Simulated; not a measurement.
System: rock-salt SrSe. Method: r²SCAN+rVV10 (PAW).

Settings: plane-wave cutoff 560 eV, 10×10×10 k mesh, Fermi–Dirac smearing 0.01 eV, scalar-relativistic PAW data made under PBE.

Pressure at four volumes; x = ln(V/30.395 Å³). One pressure is withheld.

| V (Å³/atom) | x | P (GPa) |
|---|---|---|
| 28.571 | -0.0619 | ? |
| 29.179 | -0.0408 | 2.08 |
| 30.395 | 0.0000 | 0.00 |
| 32.218 | 0.0582 | -2.40 |

Question: Pass a parabola P(x) through the three rows shown, estimate the bulk modulus and its pressure derivative near zero pressure, and predict the withheld pressure.

Answer: Slopes between the rows: (0.00 − (2.08))/(0.0000 − (-0.0408)) = -50.98 and (-2.40 − (0.00))/(0.0582 − (0.0000)) = -41.24 GPa. Their difference over the span 0.0990 is c = 9.74/0.0990 = 98.4 GPa, so P(x) = 2.08 + (-50.98)(x − (-0.0408)) + 98.4 (x − (-0.0408))(x − (0.0000)). At the middle row B = −dP/dx = −[-50.98 + 98.4 × 0.0408] = 47.0 GPa, and B′ = dB/dP = 2c/B = 4.2. At x = -0.0619 the parabola gives 3.28 GPa; the run gives 3.30 GPa. The Birch–Murnaghan fit to the energies at all volumes has B0 = 46.7 GPa and B′ = 4.3.
